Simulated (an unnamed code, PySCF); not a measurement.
Wanted: the gas-phase enthalpy of formation of [SiH2]1[SiH2][SiH2][SiH2]1 [tetrasiletane] at 298 K. Reaction (SMILES): [SiH2]1[SiH2][SiH2][SiH2]1 [tetrasiletane] + 4 [SiH4] (SiH4) → 4 [SiH3][SiH3]; bond separation energy.

Structures are relaxed separately at B3LYP-D3(BJ)/def2-TZVP in the unnamed code, one conformer each, not searched for the lowest. Correlated levels leave the core frozen unless marked. Open shells are spin-unrestricted. No spin-orbit coupling. No relativistic terms. CBS(X,Y): correlation extrapolated as X^-3; Hartree-Fock from the larger set. The bracket is a focal-point correction in the basis named. Thermal terms are rigid-rotor harmonic-oscillator values from B3LYP-D3(BJ) frequencies (unnamed code or PySCF) at 298.15 K and 1 atm. 1 Eh = 627.5095 kcal/mol. PBE is always shown; the other two functionals were drawn at random. The atomisation route leaves out scalar relativity and anharmonic zero-point terms, the atoms' spin-orbit terms, and in the frozen-core level the core correlation. Atomic data: G2/97 table in ASE, which holds older values for B and Si.

Tabulated enthalpies of formation of the partners: [SiH3][SiH3] 19.1 kcal/mol, G2/97 table; [SiH4] (SiH4) 8.2 kcal/mol, G2/97 table. G2/97 and CRC values are older and not checked against later work.

```
level                                                                   computed ΔH of the reaction (kcal/mol)  ΔHf by atomisation and measured atoms (kcal/mol)
----------------------------------------------------------------------  --------------------------------------  ------------------------------------------------
PBE/def2-TZVPD (unnamed code)                                                                                   -8.9                                              59.4
B3LYP-D3(BJ)/def2-TZVPD (unnamed code + dftd3)                                                                  -9.5                                              43.8
wB97X-V/def2-TZVPD (unnamed code)                                                                              -10.2                                              31.5
RI-MP2/CBS(cc-pV(T+d)Z,cc-pV(Q+d)Z)+[CCSD(T)-MP2]/cc-pV(T+d)Z (unnamed code)                                    -8.1                                              40.8
```

### Question
Derive ΔHf from the reaction at each level, and compare how far the levels part by the two routes.

### Answer

The partners sum to 43.6 kcal/mol (products minus other reactants), so ΔHf = (43.6 - ΔH):
- PBE/def2-TZVPD: 52.5
- B3LYP-D3(BJ)/def2-TZVPD: 53.1
- wB97X-V/def2-TZVPD: 53.8
- RI-MP2/CBS(cc-pV(T+d)Z,cc-pV(Q+d)Z)+[CCSD(T)-MP2]/cc-pV(T+d)Z: 51.7
All levels span 2.1 kcal/mol by the reaction and 27.9 by atomisation; without PBE they span 2.1 and 12.3. The target has no sound value in the tables used.
